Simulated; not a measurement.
**Na+ + ClLi (NaLiCl+): an exchange reaction of three atoms**

How does the energy of Na+ + ClLi (the system Na + ClLi), charge +1 change over two coordinates at once? A grid of runs gives the map.

The runs use an electronic-structure code; RHF/def2-TZVPD.

## 1. The grid

First coordinate, distance Na1–Cl2: 17 values from 2.144 to 4.544 Å. Second coordinate, distance Cl2–Li3: 17 values from 1.840 to 4.240 Å.

Nothing else is relaxed (the angle Na1–Cl2–Li3 is fixed at 180 degrees). Energies count from Na with charge +1 far from the relaxed ClLi (each part in its own basis).

Below, 3 of the grid's runs; all are launched alike.

## 2. Grid point distance Na1–Cl2 = 2.540 Å, distance Cl2–Li3 = 2.112 Å

File input.yaml:

```yaml
crystal:
  periodic: [false, false, false]
  atoms:
    - { symbol: Na, position_ang: [-2.54, 0.0, 0.0] }
    - { symbol: Cl, position_ang: [0.0, 0.0, 0.0] }
    - { symbol: Li, position_ang: [2.112, 0.0, 0.0] }
total_charge: 1
basis:
  gaussian: { orbitals: def2-TZVPD }
hamiltonian:
  xc: hf
output:
  forces: true
```

The run is started by

```bash
$ dft run input.yaml --threads 1 --pin off --max-ram 2560MiB --backend cpu --events-out ev --progress --plain --runs-dir out
```

The log of the run:

```text
Warning: RAYON_NUM_THREADS=1 ignored (pool sized by the plan → 1); use --threads N
Engine: dft, aarch64-unknown-linux-gnu
Functional definition: HF
  exchange = exact_x
  correlation = 0
770 factors; integrals over basis functions are off by at most 8.7e-4 eV
mean field evaluation 1: about -17106.6124 eV, gradient 3.6e1 eV
mean field evaluation 2: about -17106.6180 eV, gradient 3.6e1 eV
mean field evaluation 4: about -17109.7914 eV, gradient 8.2e-1 eV
mean field evaluation 8: about -17109.7998 eV, gradient 9.3e-4 eV
mean field -17109.79982876 eV, -628.7735462682 hartree, gradient 1.4e-5 eV, S^2 0.000000; 0 other end points of the search recorded, 0 dependent functions left out
the calculation of the forces begins
reference -17109.79982876 eV, -628.7735462682 hartree; 15, 15 occupied and 83, 83 virtual orbitals, 770 factors
Total energy: -17109.79982876 eV, -628.7735462682 hartree
Atom 0 at    -2.540000     0.000000     0.000000 Å, force     0.032986     0.000000     0.000000 eV/Å
Atom 1 at     0.000000     0.000000     0.000000 Å, force    -0.147443    -0.000000    -0.000000 eV/Å
Atom 2 at     2.112000     0.000000     0.000000 Å, force     0.114457     0.000000     0.000000 eV/Å
Dipole moment:     0.167188     0.000000    -0.000000 e Å
```

Wall time 0.94 s (1 thread of Arm Neoverse V2, shared host); peak memory 0.13 GiB.

On the map this point reads −161 kJ/mol.

## 3. Point distance Na1–Cl2 = 2.815 Å, distance Cl2–Li3 = 2.976 Å

File input.yaml:

```yaml
crystal:
  periodic: [false, false, false]
  atoms:
    - { symbol: Na, position_ang: [-2.815, 0.0, 0.0] }
    - { symbol: Cl, position_ang: [0.0, 0.0, 0.0] }
    - { symbol: Li, position_ang: [2.976, 0.0, 0.0] }
total_charge: 1
basis:
  gaussian: { orbitals: def2-TZVPD }
hamiltonian:
  xc: hf
output:
  forces: true
```

The run is started by

```bash
$ dft run input.yaml --threads 1 --pin off --max-ram 2560MiB --backend cpu --events-out ev --progress --plain --runs-dir out
```

The log of the run, shortened:

```text
Warning: RAYON_NUM_THREADS=1 ignored (pool sized by the plan → 1); use --threads N
[...]
[... 1 set-up line as earlier in the session ...]
[...]
770 factors; integrals over basis functions are off by at most 5.5e-4 eV
[...]
mean field -17108.90370083 eV, -628.7406141740 hartree, gradient 7.9e-5 eV, S^2 0.000000; 0 other end points of the search recorded, 0 dependent functions left out
[...]
reference -17108.90370083 eV, -628.7406141740 hartree; 15, 15 occupied and 83, 83 virtual orbitals, 770 factors
Total energy: -17108.90370083 eV, -628.7406141740 hartree
Atom 0 at    -2.815000     0.000000     0.000000 Å, force     0.733226     0.000000     0.000000 eV/Å
Atom 1 at     0.000000     0.000000     0.000000 Å, force     0.330060    -0.000000    -0.000000 eV/Å
Atom 2 at     2.976000     0.000000     0.000000 Å, force    -1.063286     0.000000     0.000000 eV/Å
Dipole moment:     0.860178    -0.000000    -0.000000 e Å
```

It took 0.96 s on 1 thread of Arm Neoverse V2, shared host; peak memory 0.12 GiB.

That is −75 kJ/mol from the zero.

## 4. Grid point distance Na1–Cl2 = 2.815 Å, distance Cl2–Li3 = 3.491 Å

input.yaml, as its differences from that of step 3:

```diff
@@ -5,3 +5,3 @@
     - { symbol: Cl, position_ang: [0.0, 0.0, 0.0] }
-    - { symbol: Li, position_ang: [2.976, 0.0, 0.0] }
+    - { symbol: Li, position_ang: [3.491, 0.0, 0.0] }
 total_charge: 1
```

The run is started by

```bash
$ dft run input.yaml --threads 1 --pin off --max-ram 2560MiB --backend cpu --events-out ev --progress --plain --runs-dir out
```

The log of the run, shortened:

```text
Warning: RAYON_NUM_THREADS=1 ignored (pool sized by the plan → 1); use --threads N
[...]
[... 1 set-up line as earlier in the session ...]
[...]
770 factors; integrals over basis functions are off by at most 5.9e-4 eV
[...]
mean field -17108.42669822 eV, -628.7230846516 hartree, gradient 8.3e-5 eV, S^2 0.000000; 0 other end points of the search recorded, 0 dependent functions left out
[...]
reference -17108.42669822 eV, -628.7230846516 hartree; 15, 15 occupied and 83, 83 virtual orbitals, 770 factors
Total energy: -17108.42669822 eV, -628.7230846516 hartree
Atom 0 at    -2.815000     0.000000     0.000000 Å, force     0.833839     0.000000     0.000000 eV/Å
Atom 1 at     0.000000     0.000000     0.000000 Å, force    -0.047746     0.000000    -0.000000 eV/Å
Atom 2 at     3.491000     0.000000     0.000000 Å, force    -0.786093     0.000000     0.000000 eV/Å
Dipole moment:     1.420099    -0.000000     0.000000 e Å
```

It took 0.97 s on 1 thread of Arm Neoverse V2, shared host; peak memory 0.12 GiB.

On the map this point reads −28 kJ/mol.

## 5. All points together

289 points were computed. Energies in kJ/mol, from Na with charge +1 far from the relaxed ClLi (each part in its own basis); the table lists every other line.

```
distance Cl2–Li3 (Å) ↓, distance Na1–Cl2 (Å) →  2.144  2.305  2.540  2.815  3.119  3.447  3.795  4.162  4.544
                                         4.240     28      0     −4     16     46     77    107    132    153
                                         3.858     11    −17    −22     −4     24     54     82    106    126
                                         3.491    −10    −39    −45    −28     −2     26     52     75     93
                                         3.143    −36    −66    −73    −58    −33     −7     17     38     55
                                         2.815    −66    −96   −105    −92    −69    −45    −23     −4     12
                                         2.511    −95   −127   −136   −125   −104    −82    −62    −45    −30
                                         2.236   −115   −147   −158   −149   −130   −109    −91    −75    −62
                                         2.001   −109   −143   −155   −147   −130   −111    −94    −79    −67
                                         1.840    −76   −110   −124   −117   −100    −82    −66    −52    −41
```

The largest force on an atom (eV/Å) at each point:

| distance Cl2–Li3 (Å) ↓, distance Na1–Cl2 (Å) → | 2.144 | 2.305 | 2.540 | 2.815 | 3.119 | 3.447 | 3.795 | 4.162 | 4.544 |
| --- | --- | --- | --- | --- | --- | --- | --- | --- | --- |
| 4.240 | 3.28 | 1.35 | 0.44 | 0.94 | 1.04 | 0.94 | 0.80 | 0.65 | 0.65 |
| 3.858 | 3.44 | 1.51 | 0.57 | 0.89 | 0.99 | 0.90 | 0.75 | 0.79 | 0.82 |
| 3.491 | 3.63 | 1.72 | 0.74 | 0.83 | 0.93 | 0.89 | 0.95 | 0.99 | 1.03 |
| 3.143 | 3.84 | 1.95 | 0.92 | 0.98 | 1.04 | 1.10 | 1.16 | 1.21 | 1.26 |
| 2.815 | 4.02 | 2.15 | 1.07 | 1.13 | 1.19 | 1.26 | 1.33 | 1.39 | 1.44 |
| 2.511 | 4.02 | 2.16 | 1.03 | 1.09 | 1.16 | 1.23 | 1.30 | 1.36 | 1.41 |
| 2.236 | 3.52 | 1.68 | 0.50 | 0.57 | 0.67 | 0.69 | 0.76 | 0.81 | 0.86 |
| 2.001 | 3.20 | 1.30 | 1.01 | 1.46 | 1.50 | 1.38 | 1.22 | 1.07 | 0.95 |
| 1.840 | 3.42 | 3.34 | 3.26 | 3.67 | 3.71 | 3.60 | 3.45 | 3.31 | 3.20 |

## 6. Summary of results

| quantity | value |
| --- | --- |
| lowest point | distance Na1–Cl2 = 2.540 Å, distance Cl2–Li3 = 2.112 Å, −161 kJ/mol |
| highest computed point | distance Na1–Cl2 = 4.544 Å, distance Cl2–Li3 = 4.240 Å, 314 kJ/mol above the lowest |
| largest force on an atom (eV/Å) | 0.15 at distance Na1–Cl2 = 2.540 Å, distance Cl2–Li3 = 2.112 Å to 4.06 at distance Na1–Cl2 = 2.144 Å, distance Cl2–Li3 = 2.659 Å; 0.15 at the lowest point |
| time for the whole task | 4.9 min on 1 thread, shared host |

In words: The lowest computed point is at distance Na1–Cl2 = 2.540 Å, distance Cl2–Li3 = 2.112 Å, −161 kJ/mol from Na with charge +1 far from the relaxed ClLi (each part in its own basis). No other kind of well shows on this grid. The highest computed point, distance Na1–Cl2 = 4.544 Å, distance Cl2–Li3 = 4.240 Å, lies 314 kJ/mol above the lowest. Round the minimum the two coordinates are nearly uncoupled. 
